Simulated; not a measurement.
# ClNO: the cost of one run

Computed with an electronic-structure code (DFT PBE0, Gaussian basis def2-TZVPP, and further levels as typed in the inputs, unless a step's input says otherwise).

**1. The structure to begin with**

Bond lengths: N1–O2 1.118 Å, N1–Cl3 1.972 Å. Angles: O2–N1–Cl3 93.9°.

Coordinates:

```xyz
3

N     0.0000    0.0000    0.0000
O     1.0000    0.5000    0.0000
Cl   -1.0000    1.7000    0.0000
```

**2. Relaxing the atoms: ClNO**

input.yaml reads:

```yaml
relax:
  f_tol: 0.001
  max_steps: 200
crystal:
  periodic: [false, false, false]
  atoms:
    - { symbol: "N", position_ang: [0.0, 0.0, 0.0] }
    - { symbol: O, position_ang: [1.0, 0.5, 0.0] }
    - { symbol: Cl, position_ang: [-1.0, 1.7, 0.0] }
basis:
  gaussian: { orbitals: def2-TZVPP }
hamiltonian:
  xc: pbe0
```

Launch:

```
$ dft run input.yaml --threads 1 --pin off --max-ram 7168MiB --backend cpu --events-out ev --progress --plain --runs-dir out
```

**Question.** How long does this run take on 1 thread of Intel Xeon at 2.30GHz, shared host, and how much memory does it need?

About 15 s, with a peak of 0.17 GiB.
